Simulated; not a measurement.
Isomers

Structures of C$_{2}$H$_{3}$OS (charge +1), singlet, relaxed at PBE0-D4/def2-TZVP (vibrations not checked; lower isomers may exist, and structures with a doubtful reference or unclear bonds are left out). Program: an electronic-structure code. Basis: def2-TZVPP. Cores are frozen in the correlated methods. B3LYP uses VWN-RPA correlation.

Question: Rank them by CCSD(T) energy, lowest first, and give each one's height above the lowest. Links in brackets join atoms within 1.22 times the sum of their covalent radii (1.1 for two metals). (An estimate is asked for; the value comes from the calculation.)
A.
C₂H₃OS ([OH][CH][C][SH]), total charge +1
```
7
angstrom
O 1.1449 1.2274 -0.0554
C -0.5795 -0.3154 -0.2305
C 0.4927 0.1739 0.3613
S -2.0186 -0.7717 -0.6630
H -1.7065 -1.7058 -1.6099
H 0.8345 -0.3906 1.2345
H 1.9239 1.4069 0.4886
```
B.
C₂H₃OS ([OH][C]1[CH2][S]1), total charge +1
```
7
angstrom
O -1.3110 -0.8139 -0.4011
C -0.2135 -0.2948 -0.0573
C 0.5907 -0.1849 1.1277
S 1.0849 0.5752 -0.5344
H -1.5478 -0.6760 -1.3378
H 1.1912 -1.0360 1.4394
H 0.3072 0.5325 1.8938
```
C.
C₂H₃OS ([CH2][C][S][OH]), total charge +1
```
7
angstrom
C -1.3595 -1.3792 -0.2696
C -0.2337 -0.8102 0.0172
S 1.1909 -0.3001 0.3951
O 1.1023 1.2891 0.2586
H -1.5859 -1.6841 -1.2917
H 1.9645 1.6833 0.4800
H -2.1065 -1.5591 0.5042
```
D.
C₂H₃OS ([OH][C]1[CH][SH]1), total charge +1
```
7
angstrom
O -1.4088 -0.5251 -0.2778
C -0.2383 -0.2495 0.1574
C 0.7770 -0.2203 0.9466
S 1.1358 0.6369 -0.5972
H -1.9170 -1.0919 0.3282
H 1.3314 -0.4477 1.8424
H 0.8059 1.9271 -0.2994
```

Answer: The calculation gives: B (0.0 kJ/mol), A (83.2 kJ/mol), C (94.9 kJ/mol), D (107.9 kJ/mol). Heights count from the lowest.

Question: Do PBE-D4, r2SCAN-D4, PBE0-D4, B3LYP-D4, wB97M-V, HF, MP2 give the same order? (Judge from chemistry; the calculation decides.)

Answer: The calculation gives: Lowest first: PBE0-D4 B < A < D < C; MP2 B < A < D < C. The others agree with CCSD(T).

T1 diagnostic: at most 0.022.

For scale, one of the runs: CCSD(T)/def2-TZVPP, 177 basis functions, launched by `dft run in.yaml --threads 2 --pin off --events-out ev --progress --plain --max-ram 4352MiB`. The run took 52 s on 2 CPU threads of an Intel Xeon Platinum 8175M (shared host), with 1.6 GiB of host memory at its peak.
